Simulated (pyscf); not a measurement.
PySCF, gas phase, ωB97X-D3(BJ)/def2-SVP geometries.

Estimate by transition-state theory (the high-pressure limit) the rate constant of O=Ga–OH + H₂C=CH₂ → cyclic C₂H₅GaO₂ (SMILES [OH][Ga]1[CH2]C[O]1) (singlet surface; none broken, C–O, C–Ga formed) at 1200 K, with ωB97M-D3(BJ)/def2-TZVP energies (ideal gas, 1 atm, RRHO with modes under 100 cm⁻¹ raised to 100, one conformer, R ln 2 for chiral ones without a mode under 150 cm⁻¹; no tunnelling).

The electronic barrier is 2.4 kcal/mol and the thermal terms add +41.4, so ΔG‡ = 43.7 kcal/mol. With k_BT/h = 2.50e+13 s⁻¹ and RT = 2.385 kcal/mol, and a volume of 1.64e-19 cm³ per molecule at 1 atm, k = 4.4e-14 cm³ molecule⁻¹ s⁻¹. The product is born with the 45 kcal/mol of the reverse barrier and needs collisions to keep. Wigner's tunnelling factor for 336i cm⁻¹ would be 1.01. A shift of 1 kcal/mol in the barrier changes k by a factor 1.5. On the reactant side the descent ends in a bound adduct (not fully relaxed), 9.7 kcal/mol under the separated species and 9.5 kcal/mol under the saddle at ωB97X-D3(BJ)/def2-TZVP. At ωB97X-D3(BJ)/def2-TZVP the barrier from the zero used here is -0.1 kcal/mol. cyclic C₂H₅GaO₂ (SMILES [OH][Ga]1[CH2]C[O]1) is a four-membered Ga–C–C–O ring with ordinary covalent Ga–C and Ga–O bonds. cyclic C₂H₅GaO₂ (SMILES [OH][Ga]1[CH2]C[O]1) lies 11.6 kcal/mol over its isomer H₂C=CH–Ga(OH)–OH (electronic energy, ωB97M-D3(BJ)/def2-TZVP). This is the saddle that the search found; another between the same sides may lie lower. Elements up to Kr have no core potential and no relativistic terms here.
